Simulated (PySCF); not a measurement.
PySCF input (CCSD(T)/cc-pVDZ):

```python
from pyscf import gto, scf, mp, cc as ccmod

mol = gto.M(
    atom='''
    Si   -0.00000000   -0.00000000   -0.55023231
    O     0.00000000    0.00000000    0.96290654
    ''',
    basis='cc-pvdz',
    charge=0,
    spin=0,
    verbose=4,
)

mf = scf.RHF(mol)
mf.conv_tol = 1e-10
mf.max_cycle = 100
mf.kernel()
mp2 = mp.MP2(mf, frozen=6).run()
cc = ccmod.CCSD(mf, frozen=6)
cc.max_cycle = 100
cc.kernel()
et = cc.ccsd_t()
print(f'E(CCSD(T)) = {cc.e_tot + et:.9f}')
```

End of the output:

```
Extra cycle  E= -363.789864518551  delta_E= -5.12e-13  |g|= 2.3e-07  |ddm|= 9.66e-07
converged SCF energy = -363.789864518551

******** <class 'pyscf.mp.mp2.RMP2'> ********
nocc = 5, nmo = 26
frozen orbitals 6
E(RMP2) = -364.063208442328  E_corr = -0.273343923776671
E(SCS-RMP2) = -364.055532005085  E_corr = -0.265667486533377
E_corr(same-spin) = -0.0719367946138016
E_corr(oppo-spin) = -0.201407129162869

******** <class 'pyscf.cc.ccsd.CCSD'> ********
CC2 = 0
CCSD nocc = 5, nmo = 26
frozen orbitals 6
max_cycle = 100
direct = 0
conv_tol = 1e-07
conv_tol_normt = 1e-05
diis_space = 6
diis_start_cycle = 0
diis_start_energy_diff = 1e+09
Init t2, MP2 energy = -364.063208433037  E_corr(MP2) -0.27334391448568
Init E_corr(CCSD) = -0.2733439144857
cycle = 1  E_corr(CCSD) = -0.26132613497169  dE = 0.0120177795  norm(t1,t2) = 0.0954372
cycle = 2  E_corr(CCSD) = -0.278960528048065  dE = -0.0176343931  norm(t1,t2) = 0.0435968
cycle = 3  E_corr(CCSD) = -0.276732782562725  dE = 0.00222774549  norm(t1,t2) = 0.0311161
cycle = 4  E_corr(CCSD) = -0.278904395693708  dE = -0.00217161313  norm(t1,t2) = 0.00870216
cycle = 5  E_corr(CCSD) = -0.27915965656892  dE = -0.000255260875  norm(t1,t2) = 0.00164229
cycle = 6  E_corr(CCSD) = -0.278990673843211  dE = 0.000168982726  norm(t1,t2) = 0.000618101
cycle = 7  E_corr(CCSD) = -0.278987008486692  dE = 3.66535652e-06  norm(t1,t2) = 0.000162853
cycle = 8  E_corr(CCSD) = -0.278995638601721  dE = -8.63011503e-06  norm(t1,t2) = 4.90817e-05
cycle = 9  E_corr(CCSD) = -0.278991787617035  dE = 3.85098469e-06  norm(t1,t2) = 2.06096e-05
cycle = 10  E_corr(CCSD) = -0.278991517917759  dE = 2.69699276e-07  norm(t1,t2) = 5.19659e-06
cycle = 11  E_corr(CCSD) = -0.278991772352454  dE = -2.54434694e-07  norm(t1,t2) = 2.37377e-06
cycle = 12  E_corr(CCSD) = -0.278991668130213  dE = 1.0422224e-07  norm(t1,t2) = 9.97829e-07
cycle = 13  E_corr(CCSD) = -0.278991743755728  dE = -7.56255149e-08  norm(t1,t2) = 3.32804e-07
CCSD converged
E(CCSD) = -364.068856262307  E_corr = -0.2789917437557283
CCSD(T) correction = -0.0116540211121531
E(CCSD(T)) = -364.080510283
```
